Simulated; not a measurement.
**Nudged elastic band run: H4MgNO, charge +1**

Input:

```yaml
crystal:
  periodic: [false, false, false]
  atoms:
    - { symbol: "N", position_ang: [-1.687882, -0.148528, -0.908179] }
    - { symbol: Mg, position_ang: [-0.051694, -0.008913, -0.028219] }
    - { symbol: O, position_ang: [1.710732, 0.152418, 0.919835] }
    - { symbol: H, position_ang: [-1.829603, -0.51101, -1.856684] }
    - { symbol: H, position_ang: [-2.600552, 0.116242, -0.52343] }
    - { symbol: H, position_ang: [2.321899, 0.920528, 0.903424] }
    - { symbol: H, position_ang: [2.137091, -0.520726, 1.493254] }
total_charge: 1
basis:
  gaussian: { orbitals: def2-SVP }
hamiltonian:
  xc: pbe
neb:
  order_check: false
  images: 7
  f_tol: 0.05
  max_iterations: 60
  initial_path: idpp
  final_atoms:
    - { symbol: "N", position_ang: [-1.68446707, -0.08553219, -0.91884774] }
    - { symbol: Mg, position_ang: [-0.05505434, -0.10215277, -0.00895904] }
    - { symbol: O, position_ang: [1.7077044, 0.1494439, 0.91893973] }
    - { symbol: H, position_ang: [-1.81521927, -0.36274958, -1.89792618] }
    - { symbol: H, position_ang: [-2.60747368, -0.04948597, -0.47267615] }
    - { symbol: H, position_ang: [2.25128777, -0.54030416, 1.35738665] }
    - { symbol: H, position_ang: [2.20321318, 0.99079176, 1.02208373] }
```

Command:

```bash
$ dft run input.yaml --threads 1 --pin off --max-ram 2048MiB --backend cpu --events-out ev --progress --plain --runs-dir out
```

Output, in part (warnings, iteration lines, the closing report on the highest movable image, with atoms numbered from 0):

```
NEB end point (image 0): max|allowed force component| = 7.707e-3 eV/Å (the criterion of neb.relax_end_points is 1.000e-2)
NEB end point (image 8): max|allowed force component| = 9.425e-3 eV/Å (the criterion of neb.relax_end_points is 1.000e-2)
NEB iter   1: max|band force component| = 2.311e-1 eV/Å  barrier→ = 0.0301 eV  barrier← = 0.0304 eV  CI = image 4  Δτ_max = 0.0341 Å  (221 SCF iters)
NEB iter   2: max|band force component| = 8.109e-2 eV/Å  barrier→ = 0.0267 eV  barrier← = 0.0270 eV  CI = image 4  Δτ_max = 0.1601 Å  (181 SCF iters)
NEB iter   3: max|band force component| = 3.435e-1 eV/Å  barrier→ = 0.0585 eV  barrier← = 0.0589 eV  CI = image 4  Δτ_max = 0.0853 Å  (195 SCF iters)
NEB iter   4: max|band force component| = 1.257e-1 eV/Å  barrier→ = 0.0297 eV  barrier← = 0.0300 eV  CI = image 4  Δτ_max = 0.0515 Å  (178 SCF iters)
NEB iter   5: max|band force component| = 5.300e-2 eV/Å  barrier→ = 0.0244 eV  barrier← = 0.0247 eV  CI = image 4  Δτ_max = 0.0112 Å  (179 SCF iters)
NEB iter   6: max|band force component| = 3.778e-2 eV/Å  barrier→ = 0.0242 eV  barrier← = 0.0246 eV  CI = image 4  Δτ_max = 0.0000 Å  (349 SCF iters)
Total energy: -9029.03076064 eV, -331.8107603568 hartree
Atom 0 at    -1.718782    -0.133439    -0.860024 Å, force     0.008820     0.010322    -0.031968 eV/Å
Atom 1 at    -0.033837    -0.022642    -0.066041 Å, force    -0.009946    -0.017288     0.004074 eV/Å
Atom 2 at     1.725093     0.195066     0.882964 Å, force     0.026719     0.006290     0.037779 eV/Å
Atom 3 at    -1.901987    -0.001543    -1.860738 Å, force    -0.007289     0.000976     0.009205 eV/Å
Atom 4 at    -2.551987    -0.555356    -0.436675 Å, force     0.003234    -0.000775     0.010385 eV/Å
Atom 5 at     2.570909     0.532510     0.516300 Å, force    -0.011214     0.002925    -0.023416 eV/Å
Atom 6 at     1.910582    -0.014585     1.824216 Å, force    -0.010324    -0.002451    -0.006060 eV/Å
Dipole moment:     1.148797     0.070611     0.548881 e Å
```

The forces met the threshold. A vibrational analysis at the climbing image gives one clearly imaginary mode, 146i cm⁻¹: a first-order saddle point. Limits of this set-up: the dipole of an ion depends on the origin.

Final band:

```
image  path coordinate (Å)  energy (kJ/mol)
    0                 0.00              0.0
    1                 0.31              0.3
    2                 0.63              1.2
    3                 0.94              2.0
    4                 1.25              2.3
    5                 1.57              2.0
    6                 1.88              1.2
    7                 2.20              0.3
    8                 2.52              0.0
```

Run time: 90 s on 1 thread of Intel(R) Xeon(R) Processor @ 2.70GHz, on a shared host, peak memory 0.12 GiB.
